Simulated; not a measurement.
What each rung costs, and what it gives

The pair of CH4 (SMILES C, atoms 1–5) and CO2 (SMILES O=C=O, atoms 6–8), both closed shells, in one local arrangement (a lower one may exist), relaxed at PBE0-D4/def2-TZVP:

```xyz
8
angstrom
C -0.0560 0.0369 -1.3023
H 0.8864 -0.4874 -1.1443
H -0.2457 0.1217 -2.3718
H 0.0053 1.0342 -0.8669
H -0.8673 -0.5220 -0.8361
O 0.7557 0.8865 2.1637
C 0.0925 -0.0612 2.1727
O -0.5708 -1.0088 2.1851
```

Interaction energies are counterpoise-corrected; the time is that of the whole pair.

Program: an electronic-structure code. Basis: as named in each row. Cores are frozen in the correlated methods. B3LYP uses VWN-RPA correlation. Extrapolation: Hartree–Fock as exp(−7.88 √X), correlation as X^−2.97.

Times are rough, for one single point on 4 threads of a shared host (Arm Neoverse N1).

The estimate by CCSD(T) at an estimated basis limit (MP2 extrapolated from triple and quadruple zeta, plus CCSD(T) − MP2 in triple zeta) is -3.7 kJ/mol.

```tsv
method	basis	time (s)	interaction energy (kJ/mol)	method less estimate
HF	STO-3G	under 1	0.8	4.5
PBE-D4	STO-3G	under 1	-2.8	0.9
SPW92	def2-SVP	under 1	-4.6	-0.8
B3LYP-D4	6-31G	under 1	-3.4	0.3
PBE-D4	def2-SVP	under 1	-3.7	0.0
PBE0-D4	def2-SVP	under 1	-3.4	0.4
CCSD(T)	def2-SVP	2	-0.7	3.0
PBE-D4	def2-TZVPPD	2	-4.1	-0.3
revPBE-D4	def2-TZVPPD	2	-2.7	1.0
BLYP-D4	def2-TZVPPD	2	-2.5	1.2
PBE0-D4	def2-TZVPPD	3	-3.7	0.0
B3LYP-D4	def2-TZVPPD	3	-3.2	0.6
HSE06-D4	def2-TZVPPD	3	-3.7	0.1
wB97M-V	def2-SVP	3	-2.8	1.0
r2SCAN-D4	def2-TZVPPD	4	-3.9	-0.1
B2PLYP	def2-TZVPPD	5	-1.0	2.8
wB97X-V	def2-TZVPPD	6	-3.8	0.0
B97M-V	def2-TZVPPD	8	-3.3	0.5
wB97M-V	def2-TZVPPD	8	-3.5	0.3
MP2	def2-QZVPPD	17	-3.5	0.2
CCSD(T)	def2-TZVPPD	91	-3.3	0.5
```

T1 diagnostic: at most 0.019.
